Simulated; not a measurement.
# CHBSi, triplet: vertical spin and charge gaps

Geometry (PBE0/def2-TZVP stationary point for this spin, not checked as a minimum):

```
atom   x (Å)    y (Å)    z (Å)
   B  0.0000  -0.9058   0.9676
   C  0.0000   0.5612   0.8684
  Si  0.0000   0.0615  -0.8030
   H  0.0000   1.3150   1.6480
```

Basis cc-pVDZ. Only valence electrons are correlated (noble-gas cores frozen). Prefix R: restricted or restricted open-shell reference; prefix U: unrestricted.

Gaps are energies of the second state less the first, at fixed atoms, for a selection of the levels run; each method lands on the state that its own search finds for that charge and spin.

Unrestricted rows (U, and Kohn–Sham where it breaks symmetry) aren't spin-pure: their determinants' ⟨S²⟩ exceeds S(S+1) by up to 0.84, so they mix in states of higher spin. HF rows: RHF is the determinant under the cluster runs, UHF is the lowest solution found. Coupled cluster chose its determinant by a search with trial CCSD, here up to 0.42 eV above the lowest Hartree–Fock solution of its kind, and MP2 stands on that determinant too. For open shells CISD is restricted-active-space CI with the open shells as a complete middle space. A value is left out where its run failed or describes another state than the reference as far as symmetry and spin tell, or, spin-broken singlets apart, can't be checked.

Removing an electron, to the quartet: 10.044 eV at UCCSDT(Q).

```json
{"level": "RMP2", "gap (eV)": "9.897", "error (meV)": "-147"}
{"level": "UMP2", "gap (eV)": "9.898", "error (meV)": "-146"}
{"level": "RCCSD", "gap (eV)": "10.020", "error (meV)": "-24"}
{"level": "UCCSD(T)", "gap (eV)": "10.041", "error (meV)": "-3"}
{"level": "RCCSDT", "gap (eV)": "10.043", "error (meV)": "-1"}
{"level": "UCCSDT", "gap (eV)": "10.043", "error (meV)": "-1"}
{"level": "RCCSDT(Q)", "gap (eV)": "10.043", "error (meV)": "-1"}
{"level": "PBE", "gap (eV)": "10.167", "error (meV)": "123"}
{"level": "r2SCAN", "gap (eV)": "10.114", "error (meV)": "70"}
{"level": "RPA-PBE", "gap (eV)": "10.224", "error (meV)": "180"}
```

Problem. PBE gives 3.834 eV for quintet less triplet. Estimate what UCCSDT(Q) gives in cc-pVDZ.

Solution. UCCSDT(Q) in cc-pVDZ gives 3.873 eV, so against it PBE is off by -0.039 eV, of which a good part can be the reference's own basis and frozen-core error.

```csv
level,gap (eV),error (meV),⟨S²⟩ where 0.1 over S(S+1) (first / second)
RHF,3.189,-684,– / –
RMP2,3.741,-132,– / –
UMP2,3.834,-39,– / 6.12
CISD,3.612,-261,– / –
RCCSD,3.817,-56,– / –
UCCSD,3.823,-50,– / 6.12
RCCSD(T),3.865,-8,– / –
UCCSD(T),3.873,0,– / 6.12
BCCD(T),3.874,1,– / –
RCCSDT,3.868,-5,– / –
UCCSDT,3.870,-3,– / 6.12
RCCSDT(Q),3.872,-1,– / –
revPBE,3.789,-84,– / –
r2SCAN,3.655,-218,– / –
PBE0,3.794,-79,– / –
RPA-PBE,3.966,93,– / –
```

Problem. PBE gives 8.354 eV for removing an electron, to the doublet. Estimate what UCCSDT(Q) gives in cc-pVDZ.

Solution. UCCSDT(Q) in cc-pVDZ gives 8.140 eV, so against it PBE is off by 0.214 eV, of which a good part can be the reference's own basis and frozen-core error.

Large singles or doubles amplitudes warn of static correlation in the CHBSi⁺ doublet.

```json
{"level": "RHF", "gap (eV)": "8.000", "error (meV)": "-140", "⟨S²⟩ where 0.1 over S(S+1) (first / second)": "– / –"}
{"level": "UHF", "gap (eV)": "7.912", "error (meV)": "-228", "⟨S²⟩ where 0.1 over S(S+1) (first / second)": "– / 1.02"}
{"level": "RMP2", "gap (eV)": "8.394", "error (meV)": "254", "⟨S²⟩ where 0.1 over S(S+1) (first / second)": "– / –"}
{"level": "UMP2", "gap (eV)": "8.328", "error (meV)": "188", "⟨S²⟩ where 0.1 over S(S+1) (first / second)": "– / 1.02"}
{"level": "CISD", "gap (eV)": "8.258", "error (meV)": "118", "⟨S²⟩ where 0.1 over S(S+1) (first / second)": "– / –"}
{"level": "RCCSD", "gap (eV)": "8.188", "error (meV)": "48", "⟨S²⟩ where 0.1 over S(S+1) (first / second)": "– / –"}
{"level": "UCCSD", "gap (eV)": "8.199", "error (meV)": "59", "⟨S²⟩ where 0.1 over S(S+1) (first / second)": "– / 1.02"}
{"level": "RCCSD(T)", "gap (eV)": "8.164", "error (meV)": "24", "⟨S²⟩ where 0.1 over S(S+1) (first / second)": "– / –"}
{"level": "UCCSD(T)", "gap (eV)": "8.172", "error (meV)": "32", "⟨S²⟩ where 0.1 over S(S+1) (first / second)": "– / 1.02"}
{"level": "BCCD(T)", "gap (eV)": "8.157", "error (meV)": "17", "⟨S²⟩ where 0.1 over S(S+1) (first / second)": "– / –"}
{"level": "RCCSDT", "gap (eV)": "8.145", "error (meV)": "5", "⟨S²⟩ where 0.1 over S(S+1) (first / second)": "– / –"}
{"level": "UCCSDT", "gap (eV)": "8.149", "error (meV)": "9", "⟨S²⟩ where 0.1 over S(S+1) (first / second)": "– / 1.02"}
{"level": "RCCSDT(Q)", "gap (eV)": "8.140", "error (meV)": "0", "⟨S²⟩ where 0.1 over S(S+1) (first / second)": "– / –"}
{"level": "r2SCAN", "gap (eV)": "8.550", "error (meV)": "410", "⟨S²⟩ where 0.1 over S(S+1) (first / second)": "– / 0.87"}
{"level": "PBE0", "gap (eV)": "8.470", "error (meV)": "330", "⟨S²⟩ where 0.1 over S(S+1) (first / second)": "– / –"}
{"level": "B3LYP", "gap (eV)": "8.342", "error (meV)": "202", "⟨S²⟩ where 0.1 over S(S+1) (first / second)": "– / –"}
{"level": "CAM-B3LYP", "gap (eV)": "8.386", "error (meV)": "246", "⟨S²⟩ where 0.1 over S(S+1) (first / second)": "– / –"}
{"level": "wB97M-V", "gap (eV)": "8.158", "error (meV)": "18", "⟨S²⟩ where 0.1 over S(S+1) (first / second)": "– / –"}
{"level": "B2PLYP", "gap (eV)": "8.254", "error (meV)": "114", "⟨S²⟩ where 0.1 over S(S+1) (first / second)": "– / 0.86"}
{"level": "RPA-PBE", "gap (eV)": "8.215", "error (meV)": "75", "⟨S²⟩ where 0.1 over S(S+1) (first / second)": "– / –"}
```

Singlet less triplet: -0.116 eV at UCCSDT(Q).

```tsv
level	gap (eV)	error (meV)	⟨S²⟩ where 0.1 over S(S+1) (first / second)
RHF	0.410	526	– / –
UHF	0.042	158	– / 0.84
RMP2	0.058	174	– / –
UMP2	0.038	154	– / 0.84
CISD	0.093	209	– / –
RCCSD	-0.066	50	– / –
UCCSD	-0.079	37	– / 0.84
RCCSD(T)	-0.112	4	– / –
UCCSD(T)	-0.082	34	– / 0.84
BCCD(T)	-0.109	7	– / –
RCCSDT	-0.110	6	– / –
UCCSDT	-0.104	12	– / 0.84
RCCSDT(Q)	-0.121	-5	– / –
PBE	-0.098	18	– / 0.63
r2SCAN	-0.025	91	– / 0.77
PBE0	-0.094	22	– / 0.68
B3LYP	-0.179	-63	– / 0.59
wB97M-V	-0.273	-157	– / 0.13
B2PLYP	-0.114	2	– / 0.71
RPA-PBE	-0.170	-54	– / 0.63
```

Wrong sign: RHF, UHF, RMP2, UMP2, CISD.

In so small a basis the reference is far from its limit while semilocal and hybrid functionals are nearer theirs (RPA and double hybrids share part of the reference's basis error), so the functionals' errors here hold much of the reference's basis and frozen-core error, which can add to them or hide them.

Full CI isn't at hand for all of this; UCCSDT(Q) serves as the reference, and is uncertain by the last step of the cluster series or more. The frozen core follows each run's orbitals, which can shift R against U totals by a few meV.

Run times: 117 timed runs behind this (inputs of 4 atoms) took 0.39 to 90 s of wall time each (median 5.5 s), on one thread of Arm Neoverse V2. Of these: B3LYP/cc-pVDZ (7 runs), 1.4 to 8 s each; PBE/cc-pVDZ (7 runs), 1 to 6 s each; revPBE/cc-pVDZ (2 runs), 1 to 6 s each; r2SCAN/cc-pVDZ (7 runs), 3 to 11 s each; wB97M-V/cc-pVDZ (7 runs), 7 to 21 s each; CCSDT(Q)/cc-pVDZ (14 runs), 13 to 90 s each. Launch command: `dft run in.yaml --threads 1 --pin off --events-out ev --progress --plain --max-ram 2393MiB`. The times give a sense of scale, and aren't a controlled comparison. The hosts were shared with other jobs. The program was a development build.
